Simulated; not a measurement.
**How far each method lies from RCCSDT(Q) for CO⁺, doublet**

Geometry: that of the CO, singlet, kept fixed.

```xyz
2

O     0.0000    0.0000    0.0000
C     0.0000    0.0000    1.1234
```

Basis cc-pVDZ. Correlated methods freeze the noble-gas cores, which leaves 9 electrons in 26 orbitals. R marks a restricted (for open shells ROHF) determinant, U an unrestricted one. Active spaces: valence = (9e, 8o) chosen from the atoms' valence shells.

Full CI isn't at hand for all of this; RCCSDT(Q) serves as the reference, and is uncertain by about the last step of the cluster series. The frozen core follows each run's orbitals, which can shift R against U totals by a few meV.

Unrestricted rows (U) aren't spin-pure: their determinants' ⟨S²⟩ exceeds S(S+1) by up to 0.24, so they mix in states of higher spin. For open shells CISD is restricted-active-space CI with the open shells as a complete middle space.

The UHF ⟨S²⟩ is 0.990 and the T1 diagnostic (RCCSD) is 0.0366. The largest doubles amplitude (RCCSD) is 0.099 and the T1 diagnostic (UCCSD) is 0.0558.

From what is known of these methods and the diagnostics, rank them by the size of their error in total energy against RCCSDT(Q) in cc-pVDZ, smallest first (an estimate: the text doesn't fix the numbers).
A. UCCSDT(Q)
B. CASSCF (valence space)
C. UCCSDT
D. NEVPT2 (valence space)
E. CISD

A (1.4 kJ/mol), C (3.0 kJ/mol), D (63.9 kJ/mol), E (83.6 kJ/mol), B (360.6 kJ/mol).

All errors are against RCCSDT(Q) in cc-pVDZ. Below it: UCCSDT(Q). Within each family the higher level lies nearer, as is usual though not guaranteed.

Natural occupations of CASSCF (valence space) about the gap: 1.995 1.972 1.931 1.931 1.006 0.072 0.072 0.020; effectively unpaired electrons, Σ n²(2−n)², 1.08.

Time and hardware: 51 timed runs behind this (inputs of 2 atoms) took 0.15 to 41 s of wall time each (median 0.72 s), on one thread of Intel Xeon Platinum 8488C. For example: CCSD(T)/cc-pVDZ (5 runs), 0.24 to 1.8 s each; CCSDT(Q)/cc-pVDZ (5 runs), 1.5 to 8.5 s each; CCSDTQ/cc-pVDZ, 41 s. Launch command: `dft run in.yaml --threads 1 --pin off --events-out ev --progress --plain --max-ram 2176MiB`. This isn't a like-for-like benchmark. The hosts were shared, and the program was a development build.
